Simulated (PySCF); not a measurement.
Start geometry of `C(/C)=C/C(F)F` from GFN2-xTB (Å):
```
atom  x, y, z in Å
C1     1.5798   -0.3790   -0.1123
C2     0.6019    0.7322   -0.4669
C3    -0.7124    0.7545   -0.2205
C4    -1.4017   -0.3373    0.4874
F5    -1.4691   -1.4941   -0.2552
F6    -2.7329    0.0165    0.6829
H7     1.1042   -1.1329    0.4819
H8     1.9527   -0.8010   -1.0377
H9     2.4109    0.0616    0.4419
H10    1.0403    1.5746   -0.9789
H11   -1.3251    1.5769   -0.5157
H12   -1.0091   -0.6002    1.4840
```

**Question.** What comes out of this run: PySCF 2.14.0, PBE0-D3(BJ)/def2-SVP geometry optimisation, gas phase?

**Answer.** 
```
atom  x, y, z in Å
C1     1.600   -0.244    0.022
C2     0.593    0.780   -0.382
C3    -0.735    0.697   -0.259
C4    -1.475   -0.459    0.341
F5    -1.128   -1.635   -0.247
F6    -2.804   -0.288    0.162
H7     1.150   -1.131    0.484
H8     2.172   -0.583   -0.858
H9     2.334    0.191    0.721
H10    0.995    1.695   -0.831
H11   -1.373    1.523   -0.587
H12   -1.294   -0.574    1.426
```

The energy falls by 12.9 kJ/mol over 13 energy and gradient evaluations, the largest force component goes from 0.0455 to 1.4e-04 Eh/bohr, and the atoms move by 0.132 Å rms after alignment. The bond that changes most is C4–F6 (CHF2 carbon to fluorine of a CF2 group), which shortens by 0.040 Å. Bonds longer at the end by more than 0.005 Å: 6 of 11; shorter: 3. Among the angles that change most is F5–C4–F6, from 104.0° to 107.7°. Among the dihedrals that turn most is H11–C3–C4–F5, from 111° to 128°. Rotational constants go from 6964, 2248, 1861 to 7180, 2303, 1855 MHz. The orientation of the end geometry is arbitrary; only internal coordinates are fixed.

The run used 114 basis functions and 88 SCF cycles in all.

No frequency check. The numbers are those of one conformer.

Time and hardware: the PBE0-D3(BJ)/def2-SVP geometry optimisation behind this (12 atoms in its input) took 56 s of wall time on one thread of Arm Neoverse V1, with a peak memory of 0.47 GiB. The host was shared with other jobs.
